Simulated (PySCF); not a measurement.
**C₅H₉F: a tour of settings**

Aim: see how C₅H₉F (`C=C[C@H](F)CC`) answers to the choice of functional, basis, grid and SCF options.

The runs use PySCF 2.14.0, with density-fitted response routines of our own; the level of theory stands in each step. All values are computed, except where a source is named. Atoms are numbered from 0 throughout.

## 1. Starting geometry

15 atoms, charge 0, multiplicity 1; geometry from: GFN2-xTB.

Bonds of the start (Å): C0–C1 1.32, C1–C2 1.50, C2–F3 1.38, C2–C4 1.53, C4–C5 1.52, C0–H6 1.08, C0–H7 1.08, C1–H8 1.08, C2–H9 1.10, C4–H10 1.09, C4–H11 1.09, C5–H12 1.09, C5–H13 1.09, C5–H14 1.09.

## 2. Shielding tensors: CAM-B3LYP/6-31G* in dichloromethane

What the job is given:

```
{"job": {"kind": "nmr", "xc": "CAM-B3LYP", "basis": "6-31G*", "solvent": "dichloromethane", "pop": false}, "charge": 0, "multiplicity": 1}
C      2.621123    -0.142597    -0.006527
C      1.504895     0.183275    -0.628936
C      0.220321     0.545110     0.055430
F      0.408552     0.638593     1.422049
C     -0.880310    -0.484269    -0.220675
C     -2.218934    -0.048497     0.363201
H      3.515092    -0.401904    -0.546239
H      2.681055    -0.154889     1.068638
H      1.441402     0.201310    -1.708294
H     -0.108768     1.544807    -0.266008
H     -0.573165    -1.435531     0.218667
H     -0.964252    -0.615877    -1.300529
H     -2.561214     0.869452    -0.110584
H     -2.968971    -0.819639     0.206295
H     -2.121239     0.128645     1.431601
```

Method: GIAO CAM-B3LYP/6-31G* NMR shielding, non-relativistic, IEF-PCM dichloromethane.

Command:

```console
$ OMP_NUM_THREADS=1 python probes_run.py task.json out
```

The driver reads the jobs from task.json and runs them one after another.

The program printed:

```text
coarse grid: 12096 points
cycle   1  E = -295.5888964183  dE =  6.703e-01  |g| = 5.629e-01  |ddm| = 3.277e+00
cycle   2  E = -295.5867247327  dE =  2.172e-03  |g| = 6.274e-01  |ddm| = 8.174e-01
cycle   3  E = -295.6511177290  dE = -6.439e-02  |g| = 5.535e-02  |ddm| = 4.352e-01
cycle   4  E = -295.6516994856  dE = -5.818e-04  |g| = 2.307e-02  |ddm| = 6.090e-02
cycle   5  E = -295.6518294557  dE = -1.300e-04  |g| = 3.712e-03  |ddm| = 2.222e-02
cycle   6  E = -295.6518325946  dE = -3.139e-06  |g| = 1.492e-03  |ddm| = 3.951e-03
final grid: 115992 points
cycle   7  E = -295.6175952441  dE = -1.825e-05  |g| = 4.999e-03  |ddm| = 1.337e-02
cycle   8  E = -295.6175950885  dE =  1.556e-07  |g| = 5.524e-03  |ddm| = 8.440e-03
cycle   9  E = -295.6176010863  dE = -5.998e-06  |g| = 5.500e-04  |ddm| = 3.949e-03
cycle  10  E = -295.6176011463  dE = -5.999e-08  |g| = 1.163e-04  |ddm| = 4.656e-04
cycle  11  E = -295.6176011494  dE = -3.104e-09  |g| = 3.141e-05  |ddm| = 1.395e-04
cycle  12  E = -295.6176011496  dE = -2.441e-10  |g| = 7.065e-06  |ddm| = 3.352e-05
converged SCF energy = -295.6176011496

GIAO shielding tensors (ppm)
atom      isotropic    diamagn.    paramagn.     s11        s22        s33       span
  0 C       87.675     256.625    -168.950    -15.239     91.765    186.499    201.738
  1 C       60.862     255.143    -194.281    -48.033     73.075    157.545    205.578
  2 C      104.211     240.308    -136.097     77.595     95.566    139.473     61.878
  3 F      420.862     474.048     -53.187    394.337    416.847    451.401     57.065
  4 C      164.242     246.682     -82.440    155.633    158.234    178.859     23.225
  5 C      182.842     246.246     -63.404    171.206    182.654    194.666     23.461
  6 H       27.193      28.861      -1.669     24.612     26.489     30.477      5.864
  7 H       26.953      32.380      -5.427     23.952     25.428     31.479      7.527
  8 H       26.262      30.218      -3.956     24.256     25.570     28.958      4.702
  9 H       27.112      29.769      -2.657     25.101     25.796     30.438      5.336
 10 H       30.767      31.550      -0.783     26.879     30.778     34.644      7.765
 11 H       30.689      31.147      -0.458     25.756     30.768     35.543      9.787
 12 H       31.404      29.738       1.665     27.586     29.276     37.348      9.762
 13 H       31.299      29.047       2.252     26.963     29.016     37.918     10.955
 14 H       30.984      29.988       0.996     26.382     30.678     35.892      9.509
```

Run time: 10 s. Hardware: 1 thread of Arm Neoverse V2, shared host; peak memory 0.58 GiB.

No reference compound was run at this level, so shieldings alone are listed. Atoms listed in one row are averaged.

```csv
atoms,environment,σ (ppm)
C1,alkene CH,60.9
C0,terminal =CH2 carbon,87.7
C2,allylic sp3 CH bonded to F,104.2
C4,sp3 CH2,164.2
C5,methyl carbon,182.8
H8,hydrogen on an alkene CH,26.26
H7,hydrogen on a terminal =CH2 carbon,26.95
H9,hydrogen on an allylic sp3 CH bonded to F,27.11
H6,hydrogen on a terminal =CH2 carbon,27.19
H11,hydrogen on an sp3 CH2,30.69
H10,hydrogen on an sp3 CH2,30.77
"H12, H13, H14",hydrogen on a methyl carbon,31.23
F3,fluorine on an sp3 carbon,420.9
```

## 3. Shielding tensors: PBE0/pcSseg-1

The job, as its differences from that of step 2:

```diff
@@ -1,2 +1,2 @@
-{"job": {"kind": "nmr", "xc": "CAM-B3LYP", "basis": "6-31G*", "solvent": "dichloromethane", "pop": false}, "charge": 0, "multiplicity": 1}
+{"job": {"kind": "nmr", "xc": "PBE0", "basis": "pcSseg-1", "pop": true, "scf": {"conv": 1e-06, "level_shift": 0.3}}, "charge": 0, "multiplicity": 1}
 C      2.621123    -0.142597    -0.006527
```

With the program's defaults for keys left out, this is: GIAO PBE0/pcSseg-1 NMR shielding, non-relativistic, gas phase.

The program printed:

```text
final grid: 115992 points
cycle   1  E = -295.3279541800  dE =  5.366e-01  |g| = 5.803e-01  |ddm| = 3.172e+00
cycle   2  E = -295.3572580192  dE = -2.930e-02  |g| = 5.374e-01  |ddm| = 6.693e-01
cycle   3  E = -295.3963554134  dE = -3.910e-02  |g| = 1.039e-01  |ddm| = 1.954e-01
cycle   4  E = -295.3985401913  dE = -2.185e-03  |g| = 2.005e-02  |ddm| = 8.470e-02
cycle   5  E = -295.3986315000  dE = -9.131e-05  |g| = 5.319e-03  |ddm| = 2.966e-02
cycle   6  E = -295.3986389821  dE = -7.482e-06  |g| = 1.900e-03  |ddm| = 8.033e-03
cycle   7  E = -295.3986400822  dE = -1.100e-06  |g| = 5.143e-04  |ddm| = 2.849e-03
cycle   8  E = -295.3986402223  dE = -1.402e-07  |g| = 1.871e-04  |ddm| = 1.171e-03
level shift removed, Fock matrix diagonalised once more
converged SCF energy = -295.3986402223

GIAO shielding tensors (ppm)
atom      isotropic    diamagn.    paramagn.     s11        s22        s33       span
  0 C       68.049     252.410    -184.361    -46.598     71.527    179.218    225.816
  1 C       40.201     258.895    -218.694    -79.694     56.374    143.924    223.618
  2 C       89.046     243.055    -154.009     62.708     80.833    123.598     60.890
  3 F      401.070     476.008     -74.937    367.942    402.011    433.257     65.315
  4 C      152.261     250.222     -97.961    143.679    144.184    168.920     25.241
  5 C      173.409     246.197     -72.788    160.005    172.909    187.313     27.308
  6 H       26.208      28.468      -2.260     23.446     25.546     29.631      6.186
  7 H       25.885      31.387      -5.502     22.645     24.432     30.579      7.934
  8 H       25.666      31.677      -6.011     23.568     25.020     28.410      4.843
  9 H       26.740      31.170      -4.430     24.690     25.290     30.240      5.550
 10 H       30.154      32.141      -1.987     26.300     29.892     34.270      7.970
 11 H       30.247      32.200      -1.953     25.288     30.066     35.386     10.099
 12 H       30.814      29.421       1.393     26.787     28.453     37.202     10.415
 13 H       30.549      28.211       2.338     26.004     27.849     37.793     11.789
 14 H       30.081      29.630       0.451     25.199     29.669     35.376     10.177
```

Wall time 13 s (1 thread of Arm Neoverse V2, shared host); peak memory 0.76 GiB.


## 4. J couplings: revPBE/pcSseg-1

The job, as its differences from that of step 3:

```diff
@@ -1,2 +1,2 @@
-{"job": {"kind": "nmr", "xc": "PBE0", "basis": "pcSseg-1", "pop": true, "scf": {"conv": 1e-06, "level_shift": 0.3}}, "charge": 0, "multiplicity": 1}
+{"job": {"kind": "j", "xc": "revPBE", "basis": "pcSseg-1", "scf": {"aux": "def2-qzvpp-jkfit", "level_shift": 0.2}}, "charge": 0, "multiplicity": 1}
 C      2.621123    -0.142597    -0.006527
```

Method: revPBE/pcSseg-1 indirect spin-spin coupling, non-relativistic, gas phase.

The program printed:

```text
final grid: 115992 points
cycle   1  E = -295.5751515961  dE =  3.553e-01  |g| = 5.811e-01  |ddm| = 3.238e+00
cycle   2  E = -295.5526564133  dE =  2.250e-02  |g| = 7.649e-01  |ddm| = 9.181e-01
cycle   3  E = -295.6377152405  dE = -8.506e-02  |g| = 1.421e-01  |ddm| = 3.378e-01
cycle   4  E = -295.6424962563  dE = -4.781e-03  |g| = 2.700e-02  |ddm| = 1.144e-01
cycle   5  E = -295.6426275137  dE = -1.313e-04  |g| = 7.225e-03  |ddm| = 3.721e-02
cycle   6  E = -295.6426381270  dE = -1.061e-05  |g| = 3.726e-03  |ddm| = 8.830e-03
cycle   7  E = -295.6426406306  dE = -2.504e-06  |g| = 1.217e-03  |ddm| = 2.652e-03
cycle   8  E = -295.6426409130  dE = -2.824e-07  |g| = 3.782e-04  |ddm| = 8.813e-04
cycle   9  E = -295.6426409462  dE = -3.317e-08  |g| = 4.845e-05  |ddm| = 2.864e-04
cycle  10  E = -295.6426409471  dE = -8.871e-10  |g| = 1.115e-05  |ddm| = 5.977e-05
level shift removed, Fock matrix diagonalised once more
converged SCF energy = -295.6426409471

Indirect spin-spin couplings (Hz)
  i      j    bonds     total        FC       PSO       DSO        SD
  0 C    1 C    1     94.020   102.896    -9.043     0.167         -
  0 C    2 C    2     -2.743    -2.432    -0.292    -0.019         -
  0 C    3 F    3     10.065    12.107    -2.012     0.032    -0.062
  0 C    4 C    3      3.410     3.340     0.115    -0.045         -
  0 C    5 C    4      0.560     0.551     0.072    -0.062         -
  0 C    6 H    1    158.181   156.861     0.709     0.611         -
  0 C    7 H    1    158.790   157.568     0.529     0.693         -
  0 C    8 H    2     -3.968    -2.227    -1.200    -0.540         -
  0 C    9 H    3      5.184     5.324     0.258    -0.397         -
  0 C   10 H    4     -0.245    -0.227    -0.009    -0.010         -
  0 C   11 H    4      0.336     0.362     0.206    -0.232         -
  0 C   13 H    5      0.285     0.331     0.193    -0.239         -
  1 C    2 C    1     56.798    58.336    -1.824     0.286         -
  1 C    3 F    2     15.654    18.876    -3.638    -0.011     0.426
  1 C    4 C    2     -0.215    -0.040    -0.214     0.039         -
  1 C    5 C    3      3.782     3.797     0.043    -0.058         -
  1 C    6 H    2     -2.328    -0.538    -1.284    -0.506         -
  1 C    7 H    2     -3.884    -1.960    -1.478    -0.447         -
  1 C    8 H    1    152.674   151.263     0.499     0.912         -
  1 C    9 H    2     -3.054    -2.892    -0.141    -0.021         -
  1 C   10 H    3      1.376     1.338    -0.068     0.106         -
  1 C   11 H    3      1.209     1.198    -0.158     0.169         -
  1 C   12 H    4     -0.253    -0.219     0.150    -0.183         -
  1 C   13 H    4      0.580     0.607     0.237    -0.264         -
  1 C   14 H    4     -0.286    -0.231     0.200    -0.255         -
  2 C    3 F    1   -217.050  -255.904    19.043     0.934    18.877
  2 C    4 C    1     47.574    48.361    -1.065     0.279         -
  2 C    5 C    2     -1.208    -1.084    -0.159     0.035         -
  2 C    6 H    3      7.941     8.090     0.276    -0.425         -
  2 C    7 H    3      5.395     5.467    -0.073     0.001         -
  2 C    8 H    2      9.314     9.462    -0.127    -0.022         -
  2 C    9 H    1    162.485   161.490    -0.307     1.301         -
  2 C   10 H    2     -4.958    -4.886    -0.146     0.074         -
  2 C   11 H    2      2.078     2.065    -0.073     0.086         -
  2 C   12 H    3      1.765     1.811    -0.162     0.116         -
  2 C   13 H    3      8.718     8.799     0.278    -0.359         -
  2 C   14 H    3      1.779     1.835    -0.141     0.085         -
  3 F    4 C    2     19.449    19.876    -1.292     0.018     0.847
  3 F    5 C    3      2.135     2.776    -0.618     0.017    -0.041
  3 F    6 H    4      2.449     3.182     0.804    -1.404    -0.133
  3 F    7 H    4      0.803     1.217    -1.713     1.313    -0.014
  3 F    8 H    3     15.952    18.285    -0.232    -2.035    -0.065
  3 F    9 H    2     45.679    41.480     8.316    -0.679    -3.438
  3 F   10 H    3     10.022     8.971     1.399     0.100    -0.447
  3 F   11 H    3     29.783    31.546     0.395    -1.976    -0.181
  3 F   12 H    4      0.296    -0.071     1.185    -0.531    -0.286
  3 F   13 H    4      0.450     0.779     1.007    -1.186    -0.150
  4 C    5 C    1     43.477    43.588    -0.299     0.188         -
  4 C    6 H    4     -1.672    -1.642     0.230    -0.259         -
  4 C    7 H    4     -1.534    -1.503     0.128    -0.159         -
  4 C    8 H    3      0.945     0.939    -0.023     0.029         -
  4 C    9 H    2     -1.654    -1.557    -0.054    -0.044         -
  4 C   10 H    1    144.605   142.737     0.908     0.960         -
  4 C   11 H    1    138.953   136.941     1.085     0.928         -
  4 C   12 H    2     -3.283    -3.273     0.137    -0.146         -
  4 C   13 H    2     -2.060    -2.055     0.157    -0.162         -
  4 C   14 H    2     -3.722    -3.736     0.132    -0.119         -
  5 C    6 H    5      0.246     0.287     0.212    -0.253         -
  5 C    8 H    4     -0.182    -0.142     0.175    -0.215         -
  5 C    9 H    3      3.430     3.383    -0.038     0.086         -
  5 C   10 H    2     -2.287    -2.263     0.149    -0.172         -
  5 C   11 H    2     -3.484    -3.431     0.142    -0.195         -
  5 C   12 H    1    135.352   133.298     1.386     0.668         -
  5 C   13 H    1    135.133   133.116     1.390     0.628         -
  5 C   14 H    1    138.898   136.981     1.226     0.691         -
  6 H    7 H    2     -1.712    -1.619     3.349    -3.443         -
  6 H    8 H    3      8.388     8.862     0.230    -0.704         -
  6 H    9 H    4     -2.514    -2.227     1.346    -1.633         -
  6 H   14 H    6     -0.153     0.021     0.789    -0.963         -
  7 H    8 H    3     13.240    14.187     2.304    -3.251         -
  7 H    9 H    4     -2.528    -2.232     1.129    -1.426         -
  7 H   11 H    5     -0.191     0.026     0.951    -1.167         -
  7 H   12 H    6     -0.153     0.013     0.741    -0.907         -
  8 H    9 H    3      1.389     1.343     0.254    -0.208         -
  8 H   11 H    4      0.536     0.298    -1.156     1.394         -
  8 H   13 H    5     -0.177    -0.062     0.764    -0.879         -
  9 H   10 H    3      8.097     8.509     2.315    -2.727         -
  9 H   11 H    3      0.117     0.124     0.351    -0.358         -
  9 H   13 H    4     -0.470    -0.266     1.286    -1.490         -
  9 H   14 H    4     -0.302    -0.234     0.112    -0.180         -
 10 H   11 H    2    -13.014   -13.040     2.050    -2.024         -
 10 H   12 H    3     10.474    10.876     2.385    -2.787         -
 10 H   13 H    3      2.069     2.148     0.258    -0.338         -
 10 H   14 H    3      1.850     1.936     0.320    -0.407         -
 11 H   12 H    3      2.341     2.420     0.294    -0.373         -
 11 H   13 H    3      2.025     2.146     0.450    -0.571         -
 11 H   14 H    3     11.390    11.796     2.387    -2.792         -
 12 H   13 H    2    -12.254   -12.129     2.561    -2.686         -
 12 H   14 H    2    -12.095   -12.016     2.413    -2.492         -
 13 H   14 H    2    -12.510   -12.389     2.501    -2.622         -
```

Run time: 17 s. Hardware: 1 thread of Arm Neoverse V2, shared host; peak memory 0.49 GiB.

This basis has no tight s functions, so the Fermi-contact terms are rough.

Couplings of 1 Hz or more over one to four bonds, nine at most for each number, with means over like pairs (isotopes 13C, 19F, 1H):

```csv
pair,bonds,J (Hz),Fermi contact (Hz),dihedral (°)
C2–F3,1,-217.1,-255.9,–
C2–H9,1,162.5,161.5,–
C0–H7,1,158.8,157.6,–
C0–H6,1,158.2,156.9,–
C1–H8,1,152.7,151.3,–
C4–H10,1,144.6,142.7,–
C4–H11,1,139.0,136.9,–
C5–H12,1,136.5,134.5,–
C0–C1,1,94.0,102.9,–
F3–H9,2,45.7,41.5,–
F3–C4,2,19.4,19.9,–
C1–F3,2,15.7,18.9,–
H10–H11,2,-13.0,-13.0,–
H12–H13,2,-12.3,-12.2,–
C2–H8,2,9.3,9.5,–
C2–H10,2,-5.0,-4.9,–
C0–H8,2,-4.0,-2.2,–
C1–H7,2,-3.9,-2.0,–
F3–H11,3,29.8,31.5,-175
F3–H8,3,16.0,18.3,-174
H7–H8,3,13.2,14.2,180
C0–F3,3,10.1,12.1,7
F3–H10,3,10.0,9.0,-58
H6–H8,3,8.4,8.9,0
H9–H10,3,8.1,8.5,-173
C2–H6,3,7.9,8.1,180
C2–H7,3,5.4,5.5,-1
H7–H9,4,-2.5,-2.2,–
H6–H9,4,-2.5,-2.2,–
F3–H6,4,2.4,3.2,–
C4–H6,4,-1.7,-1.6,–
C4–H7,4,-1.5,-1.5,–
```

The spin-dipole term was solved for some atoms only; pairs without it lack that part.

(Part 1 of 2 ends here.)
